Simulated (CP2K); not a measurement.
# PM6 run of CH4FSi (SMILES C[SiH]F), part 2 of 2

CP2K 2026.2. Earlier steps stand in the parts before.

### Step 3. The singlet anion at the same level

Input file molecule.inp:

```
&FORCE_EVAL
    METHOD QUICKSTEP
    &DFT
        CHARGE -1
        &QS
            METHOD PM6
            EPS_DEFAULT 1.0E-10
            &SE
                &COULOMB
                    CUTOFF [angstrom] 50
                    RC_RANGE [angstrom] 0
                &END COULOMB
                &EXCHANGE
                    CUTOFF [angstrom] 50
                    RC_RANGE [angstrom] 0
                &END EXCHANGE
            &END SE
        &END QS
        &POISSON
            PERIODIC NONE
            POISSON_SOLVER ANALYTIC
        &END POISSON
        &SCF
            SCF_GUESS ATOMIC
            EPS_SCF 1.0E-07
            MAX_SCF 150
            &DIAGONALIZATION
                ALGORITHM STANDARD
            &END DIAGONALIZATION
            &MIXING
                METHOD DIRECT_P_MIXING
                ALPHA 0.4
            &END MIXING
        &END SCF
        &PRINT
            &MOMENTS
                PERIODIC F
                REFERENCE COM
                MAX_MOMENT 1
            &END MOMENTS
            &MO ON
                ENERGIES T
                OCCUPATION_NUMBERS T
                NDIGITS 6
                &EACH
                    QS_SCF 0
                &END EACH
                ADD_LAST NUMERIC
            &END MO
            &HIRSHFELD OFF
            &END HIRSHFELD
        &END PRINT
    &END DFT
    &SUBSYS
        &CELL
            ABC 13.5 13.1 11.8
            PERIODIC NONE
        &END CELL
        &COORD
            C     -0.653500     0.389500    -0.298000
            Si     0.917400    -0.594100    -0.104100
            F      0.640700    -1.812800     0.909600
            H     -1.444900    -0.207800    -0.754100
            H     -0.470200     1.260900    -0.931700
            H     -1.000700     0.738300     0.679600
            H      2.011300     0.226000     0.498700
        &END COORD
        &TOPOLOGY
            &CENTER_COORDINATES
            &END CENTER_COORDINATES
        &END TOPOLOGY
    &END SUBSYS
&END FORCE_EVAL

&GLOBAL
    PROJECT_NAME molecule
    RUN_TYPE ENERGY
    PRINT_LEVEL MEDIUM
&END GLOBAL
```

The run is started by

```console
$ OMP_NUM_THREADS=1 cp2k.psmp molecule.inp > molecule.out
```

The log of the run:

```text
CP2K| version string:                                       CP2K version 2026.2
 CP2K| Input file name                                              molecule.inp

 GLOBAL| Basis set file name                                           BASIS_SET
 GLOBAL| Potential file name                                           POTENTIAL
 GLOBAL| Coordinate file name                                      __STD_INPUT__
 GLOBAL| Method name                                                        CP2K
 GLOBAL| Project name                                                   molecule
 GLOBAL| Run type                                                         ENERGY
 GLOBAL| FFT library                                                       FFTW3
 GLOBAL| Diagonalization library                                       ScaLAPACK
 GLOBAL| Global print level                                               MEDIUM
 GLOBAL| Total number of message passing processes                             1
 GLOBAL| Number of threads for this process                                    1
 GLOBAL| CPU model name            INTEL(R) XEON(R) PLATINUM 8581C CPU @ 2.10GHz

 CELL| Volume [angstrom^3]:                                          2086.830000
 CELL| Vector a [angstrom]:      13.500     0.000     0.000   |a| =    13.500000
 CELL| Vector b [angstrom]:       0.000    13.100     0.000   |b| =    13.100000
 CELL| Vector c [angstrom]:       0.000     0.000    11.800   |c| =    11.800000
 CELL| Angle (b,c), alpha [degree]:                                    90.000000
 CELL| Angle (a,c), beta  [degree]:                                    90.000000
 CELL| Angle (a,b), gamma [degree]:                                    90.000000
 CELL| Numerically orthorhombic:                                             YES
 CELL| Periodicity                                                          NONE

 GENERATE|  Preliminary Number of Bonds generated:                             0
 GENERATE|  Achieved consistency in connectivity generation.

                                   2008 - 2015

 SEMIEMPIRICAL|                             Coulomb Integral cutoff/taper values
 SEMIEMPIRICAL| Cutoff [a.u.]                                             94.486
 SEMIEMPIRICAL| Taper  [a.u.]                                             94.486
 SEMIEMPIRICAL| Range  [a.u.]                                              0.000

 SEMIEMPIRICAL|                            Exchange Integral cutoff/taper values
 SEMIEMPIRICAL| Cutoff [a.u.]                                             94.486
 SEMIEMPIRICAL| Taper  [a.u.]                                             94.486
 SEMIEMPIRICAL| Range  [a.u.]                                              0.000

 ATOMIC KIND INFORMATION

  1. Atomic kind: C                                     Number of atoms:       1

     Orbital Basis Set                                             Carbon_STO-6G

       Number of orbital shell sets:                                           2
       Number of orbital shells:                                               2
       Number of primitive Cartesian functions:                               12
       Number of Cartesian basis functions:                                    4
       Number of spherical basis functions:                                    4
       Norm type:                                                              2

     AE Potential information for                                         Carbon
       Gaussian exponent of the core charge distribution:               3.373250
       Electronic configuration (s p d ...):                       2   2   0   0

  2. Atomic kind: Si                                    Number of atoms:       1

     Orbital Basis Set                                            Silicon_STO-6G

       Number of orbital shell sets:                                           3
       Number of orbital shells:                                               3
       Number of primitive Cartesian functions:                               18
       Number of Cartesian basis functions:                                   10
       Number of spherical basis functions:                                    9
       Norm type:                                                              2

     AE Potential information for                                        Silicon
       Gaussian exponent of the core charge distribution:               1.623245
       Electronic configuration (s p d ...):                       2   2   0   0

  3. Atomic kind: F                                     Number of atoms:       1

     Orbital Basis Set                                           Fluorine_STO-6G

       Number of orbital shell sets:                                           2
       Number of orbital shells:                                               2
       Number of primitive Cartesian functions:                               12
       Number of Cartesian basis functions:                                    4
       Number of spherical basis functions:                                    4
       Norm type:                                                              2

     AE Potential information for                                       Fluorine
       Gaussian exponent of the core charge distribution:               3.858025
       Electronic configuration (s p d ...):                       2   5   0   0

  4. Atomic kind: H                                     Number of atoms:       4

     Orbital Basis Set                                           Hydrogen_STO-6G

       Number of orbital shell sets:                                           1
       Number of orbital shells:                                               1
       Number of primitive Cartesian functions:                                6
       Number of Cartesian basis functions:                                    1
       Number of spherical basis functions:                                    1
       Norm type:                                                              2

     AE Potential information for                                       Hydrogen
       Gaussian exponent of the core charge distribution:              12.500000
       Electronic configuration (s p d ...):                       1   0   0   0

 MOLECULE KIND INFORMATION

 All atoms are their own molecule, skipping detailed information

 TOTAL NUMBERS AND MAXIMUM NUMBERS

  Total number of            - Atomic kinds:                                   4
                             - Atoms:                                          7
                             - Shell sets:                                    11
                             - Shells:                                        11
                             - Primitive Cartesian functions:                 66
                             - Cartesian basis functions:                     22
                             - Spherical basis functions:                     21

  Maximum angular momentum of the orbital basis functions:                     2

 MODULE QUICKSTEP: ATOMIC COORDINATES IN ANGSTROM

   Atom Kind Element         X             Y             Z       Z(eff)     Mass
      1    1 C     6      5.813300      7.215450      5.613050   4.0000  12.0107
      2    2 Si   14      7.384200      6.231850      5.806950   4.0000  28.0855
      3    3 F     9      7.107500      5.013150      6.820650   7.0000  18.9984
      4    4 H     1      5.021900      6.618150      5.156950   1.0000   1.0079
      5    4 H     1      5.996600      8.086850      4.979350   1.0000   1.0079
      6    4 H     1      5.466100      7.564250      6.590650   1.0000   1.0079
      7    4 H     1      8.478100      7.051950      6.409750   1.0000   1.0079

 SCF PARAMETERS         Density guess:                                    ATOMIC
                        --------------------------------------------------------
                        max_scf:                                             150
                        max_scf_history:                                       0
                        max_diis:                                              4
                        --------------------------------------------------------
                        eps_scf:                                        1.00E-07
                        eps_scf_history:                                0.00E+00
                        eps_diis:                                       1.00E-01
                        eps_eigval:                                     1.00E-05
                        --------------------------------------------------------
                        level_shift [a.u.]:                             0.000000
                        --------------------------------------------------------
                        Mixing method:                           DIRECT_P_MIXING
                        --------------------------------------------------------
                        No outer SCF

 PW_GRID| Information for grid number                                          1
 PW_GRID| Cutoff [a.u.]                                                      1.0
 PW_GRID| spherical cutoff:                                                   NO
 PW_GRID|   Bounds   1             -6       5                Points:          12
 PW_GRID|   Bounds   2             -6       5                Points:          12
 PW_GRID|   Bounds   3             -6       5                Points:          12
 PW_GRID| Volume element (a.u.^3)   8.150         Volume (a.u.^3)     14082.6271
 PW_GRID| Grid span                                                    FULLSPACE

 POISSON| Solver                                                        ANALYTIC
 POISSON| Periodicity                                                       NONE

 Extrapolation method: initial_guess

 Number of electrons:                                                         20
 Number of occupied orbitals:                                                 10
 Number of molecular orbitals:                                                10

 Number of orbital functions:                                                 21
 Number of independent orbital functions:                                     21

 SCF WAVEFUNCTION OPTIMIZATION

  Step     Update method      Time    Convergence         Total energy    Change
  ------------------------------------------------------------------------------
     1 P_Mix/Diag. 0.40E+00    0.0     0.72864124       -22.6962284314 -2.27E+01
     2 P_Mix/Diag. 0.40E+00    0.0     0.44893916       -23.9758042841 -1.28E+00
     3 P_Mix/Diag. 0.40E+00    0.0     0.27353375       -24.8996244245 -9.24E-01
     4 P_Mix/Diag. 0.40E+00    0.0     0.16628856       -25.5158583650 -6.16E-01
     5 P_Mix/Diag. 0.40E+00    0.0     0.10106638       -25.9104089036 -3.95E-01
     6 P_Mix/Diag. 0.40E+00    0.0     0.06145813       -26.1572941244 -2.47E-01
     7 DIIS/Diag.  0.53E-02    0.0     0.06937311       -26.3097341150 -1.52E-01
     8 DIIS/Diag.  0.20E-02    0.0     0.02030389       -26.5487044482 -2.39E-01
     9 DIIS/Diag.  0.33E-02    0.0     0.04040694       -26.5483813354  3.23E-04
    10 DIIS/Diag.  0.11E-02    0.0     0.01120436       -26.5488674535 -4.86E-04
    11 DIIS/Diag.  0.44E-03    0.0     0.00816149       -26.5489165407 -4.91E-05
    12 DIIS/Diag.  0.22E-03    0.0     0.00205770       -26.5489277878 -1.12E-05
    13 DIIS/Diag.  0.71E-04    0.0     0.00054048       -26.5489287578 -9.70E-07
    14 DIIS/Diag.  0.32E-04    0.0     0.00053572       -26.5489289828 -2.25E-07
    15 DIIS/Diag.  0.12E-04    0.0     0.00012939       -26.5489290490 -6.61E-08
    16 DIIS/Diag.  0.39E-05    0.0     0.00003482       -26.5489290538 -4.82E-09
    17 DIIS/Diag.  0.15E-05    0.0     0.00000869       -26.5489290543 -5.26E-10
    18 DIIS/Diag.  0.65E-06    0.0     0.00000528       -26.5489290544 -7.01E-11
    19 DIIS/Diag.  0.34E-06    0.0     0.00000242       -26.5489290544 -1.74E-11
    20 DIIS/Diag.  0.23E-06    0.0     0.00000032       -26.5489290544 -2.54E-12
    21 DIIS/Diag.  0.17E-06    0.0     0.00000147       -26.5489290544 -1.46E-13
    22 DIIS/Diag.  0.85E-07    0.0     0.00000093       -26.5489290544 -7.11E-13
    23 DIIS/Diag.  0.12E-06    0.0     0.00000057       -26.5489290544  2.13E-13
    24 DIIS/Diag.  0.90E-07    0.0     0.00000022       -26.5489290544 -2.70E-13
    25 DIIS/Diag.  0.70E-07    0.0     0.00000025       -26.5489290544 -1.10E-13
    26 DIIS/Diag.  0.59E-07    0.0     0.00000010       -26.5489290544 -8.88E-14
    27 DIIS/Diag.  0.57E-07    0.0     0.00000020       -26.5489290544 -5.33E-14
    28 DIIS/Diag.  0.51E-07    0.0     0.00000013       -26.5489290544 -4.62E-14
    29 DIIS/Diag.  0.46E-07    0.0     0.00000011       -26.5489290544 -3.91E-14
    30 DIIS/Diag.  0.42E-07    0.0     0.00000009       -26.5489290544 -3.20E-14

  *** SCF run converged in    30 steps ***

  Core-core repulsion energy [eV]:                            779.22417311703873
  Core Hamiltonian energy [eV]:                             -1221.75940548408948
  Two-electron integral energy [eV]:                         -559.79573422617068
  Electronic energy [eV]:                                   -1501.65727259717482

  Total energy [eV]:                                         -722.43309948013609

  Atomic reference energy [eV]:                               718.74256295691862
  Heat of formation [kcal/mol]:                               -85.10580076194535

 MO| EIGENVALUES AND OCCUPATION NUMBERS
 MO|
 MO|  Index      Eigenvalue [a.u.]        Eigenvalue [eV]             Occupation
 MO|      1              -1.256546             -34.192365               2.000000
 MO|      2              -0.751415             -20.447049               2.000000
 MO|      3              -0.444995             -12.108927               2.000000
 MO|      4              -0.370659             -10.086142               2.000000
 MO|      5              -0.366466              -9.972041               2.000000
 MO|      6              -0.341231              -9.285377               2.000000
 MO|      7              -0.339785              -9.246016               2.000000
 MO|      8              -0.312049              -8.491282               2.000000
 MO|      9              -0.222389              -6.051515               2.000000
 MO|     10              -0.043650              -1.187775               2.000000
 MO| Sum:                                                              20.000000
 MO| E(Fermi):           -0.043650 a.u.         -1.187775 eV

 POPULATION ANALYSIS

  # Atom   Element   Kind        Atomic population                    Net charge
       1      C         1                 4.726834                     -0.726834
       2      Si        2                 4.356828                     -0.356828
       3      F         3                 7.409132                     -0.409132
       4      H         4                 0.825911                      0.174089
       5      H         4                 0.833957                      0.166043
       6      H         4                 0.850557                      0.149443
       7      H         4                 0.996783                      0.003217
 # Total charge                          20.000000                     -1.000000

 SE_DIPOLE| Dipole type                                             non-periodic
 SE_DIPOLE| Moment [a.u.]           1.06972659      -0.95893779      -0.83702823
 SE_DIPOLE| Moment [Debye]          2.71897351      -2.43737651      -2.12751333
 SE_DIPOLE| Derivative [a.u.]       0.00000000       0.00000000       0.00000000

 ENERGY| Total FORCE_EVAL ( QS ) energy [hartree]            -26.548929054413875

 MEMORY| Estimated peak process memory [MiB]                                 188

 -------------------------------------------------------------------------------
 ----                             MULTIGRID INFO                            ----
 -------------------------------------------------------------------------------
 total grid count     :          2352              cutoff [a.u.]            1.00

 -------------------------------------------------------------------------------
 -                                                                             -
 -                                T I M I N G                                  -
 -                                                                             -
 -------------------------------------------------------------------------------
 SUBROUTINE                       CALLS  ASD         SELF TIME        TOTAL TIME
                                MAXIMUM       AVERAGE  MAXIMUM  AVERAGE  MAXIMUM
 CP2K                                 1  1.0    0.004    0.004    0.047    0.047
 qs_energies                          1  2.0    0.000    0.000    0.038    0.038
 scf_env_do_scf                       1  3.0    0.000    0.000    0.037    0.037
 scf_env_do_scf_inner_loop           30  4.0    0.001    0.001    0.036    0.036
 qs_scf_new_mos                      30  5.0    0.000    0.000    0.026    0.026
 calculate_dm_sparse                 30  6.0    0.000    0.000    0.013    0.013
 cp_dbcsr_plus_fm_fm_t               30  7.0    0.000    0.000    0.013    0.013
 dbcsr_multiply_generic              30  8.0    0.001    0.001    0.010    0.010
 qs_ks_update_qs_env                 30  5.0    0.000    0.000    0.008    0.008
 rebuild_ks_matrix                   30  6.0    0.000    0.000    0.008    0.008
 build_se_fock_matrix                30  7.0    0.000    0.000    0.007    0.007
 build_fock_matrix_coulomb           30  8.0    0.001    0.001    0.006    0.006
 make_m2s                            60  9.0    0.000    0.000    0.005    0.005
 eigensolver_simple                  30  6.0    0.001    0.001    0.005    0.005
 copy_dbcsr_to_fm                    30  6.0    0.000    0.000    0.005    0.005
 -------------------------------------------------------------------------------

 -------------------------------------------------------------------------------
```

Wall time 0.89 s (1 thread of INTEL XEON PLATINUM 8581C at 2.10GHz (Emerald Rapids), shared host); peak memory 0.23 GiB.

### Step 4. Outcome

The summary covers parts 1 to 2.

At PM6:

```
                                          quantity           value
                      doublet CH4FSi: total energy    -26.50992 Eh
                     doublet CH4FSi: dipole moment          2.18 D
doublet CH4FSi: HOMO energy (highest over α and β)        -7.14 eV
                 doublet CH4FSi: heat of formation  -60.6 kcal/mol
                       singlet anion: total energy    -26.54893 Eh
                        singlet anion: HOMO energy        -1.19 eV
                  singlet anion: heat of formation  -85.1 kcal/mol
 vertical electron affinity (to the singlet anion)        1.061 eV
```

At fixed nuclei the extra electron is bound by 1.06 eV (102 kJ/mol). A minimal valence basis can't be trusted even for the sign of an electron affinity.
